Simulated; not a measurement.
## C5H9O, SMILES C[C](O)C1CC1: a single point in a Gaussian basis

Computed with an electronic-structure code, Python API.

`energy_c5h9o.py`
```python
'''Electronic structure of the C5H9O molecule.'''

from pathlib import Path

import dft as az
import numpy as np

geometry_ang = [
    ('C', [1.8955, 0.5143, -0.1554]),
    ('C', [0.6764, -0.2945, -0.5946]),
    ('O', [1.0194, -1.6314, -0.8513]),
    ('C', [-0.4592, -0.2047, 0.4276]),
    ('C', [-1.8414, -0.4315, -0.161]),
    ('C', [-1.3985, 0.9715, 0.22]),
    ('H', [2.2907, 0.1319, 0.81]),
    ('H', [2.6891, 0.4395, -0.9278]),
    ('H', [1.6173, 1.5828, -0.0378]),
    ('H', [1.3254, -2.0278, 0.0066]),
    ('H', [-0.3202, -0.5441, 1.4766]),
    ('H', [-2.5743, -0.8789, 0.5432]),
    ('H', [-1.8817, -0.6086, -1.2576]),
    ('H', [-1.8658, 1.3556, 1.1511]),
    ('H', [-1.1727, 1.6258, -0.6497]),
]
geometry = az.Crystal.molecule()
for symbol, xyz in geometry_ang:
    geometry = geometry.atom(symbol, xyz)

model = (
    geometry.calculation()
    .basis(gaussian='6-31G*')
    .functional('PBE0', dispersion='d4')
    .spin('collinear', total=1)
    .forces()  # minus the gradient of the free energy
    .orbitals()
)
out = model.run(threads=1, runs_dir='runs')
r = out.report

print('reference energy %16.6f eV' % r['reference_energy_ev'])
print('total energy     %16.6f eV' % r['free_energy_ev'])
print('occupied orbitals outside the frozen core (up, down):', r['n_occupied'], ' frozen:', r['n_frozen'], ' virtual:', r['n_virtual'])

symbols = [site.symbol for site in geometry.cartesian_sites]
forces = np.array(r['forces_ev_ang'])
print('largest force', round(float(np.linalg.norm(forces, axis=1).max()), 4), 'eV/A, rms', round(float(np.sqrt((forces ** 2).mean())), 4))

charges = r['charge_distribution']
dipole = np.array(charges['dipole_moment_e_ang']) * 4.803205
print('dipole (D): {:.3f} {:.3f} {:.3f}, length {:.3f}'.format(*dipole, np.linalg.norm(dipole)))
print('atom  Mulliken   Lowdin')
for symbol, m, l in zip(symbols, charges['mulliken_charges_e'], charges['lowdin_charges_e']):
    print(f'{symbol:4s} {m:9.3f} {l:8.3f}')

lines = Path(r['orbitals_path']).read_text().splitlines()
field_of = lambda key: [line.split('=')[1].strip() for line in lines if line.startswith(key)]
orbitals = [(27.211386 * float(e), s, float(n)) for e, s, n in zip(field_of('Ene='), field_of('Spin='), field_of('Occup='))]
homo = max(e for e, _, n in orbitals if n > 0.5)
lumo = min(e for e, _, n in orbitals if n < 0.5)
print(f'HOMO {homo:.3f} eV, LUMO {lumo:.3f} eV, gap {lumo - homo:.3f} eV')
```

Output of `python energy_c5h9o.py`:
```text
reference energy     -7367.088582 eV
total energy         -7367.332663 eV
occupied orbitals outside the frozen core (up, down): [24, 23]  frozen: 0  virtual: [84, 85]
largest force 3.8169 eV/A, rms 0.7948
dipole (D): 0.297 0.389 1.979, length 2.039
atom  Mulliken   Lowdin
C       -0.558   -0.364
C        0.271   -0.037
O       -0.627   -0.266
C       -0.201   -0.228
C       -0.361   -0.257
C       -0.368   -0.263
H        0.165    0.130
H        0.188    0.134
H        0.181    0.133
H        0.403    0.304
H        0.175    0.144
H        0.176    0.139
H        0.194    0.148
H        0.177    0.139
H        0.186    0.144
HOMO -6.359 eV, LUMO -1.352 eV, gap 5.008 eV
```

What to keep in mind:
- Total energies depend on the basis set; only differences at equal settings carry meaning.
- The geometry is a force-field or estimated start, not a minimum of this method, and the basis set is short of its limit.
- The run takes the species as open-shell (spin multiplicity 2), which needn't be its ground state.
- The Löwdin charges here are taken after orthogonalising the functions within each atom; they differ from plain Löwdin charges, and their signs can be unphysical.
- Total less reference energy is the dispersion correction.
- Levels such as HOMO and LUMO are orbital energies: with these approximate functionals they aren't the ionisation energy and electron affinity, and their gap isn't the fundamental gap.
- Run time: 8.5 s on 1 thread of Arm Neoverse V2, with other jobs on the host, peak memory 0.39 GiB.
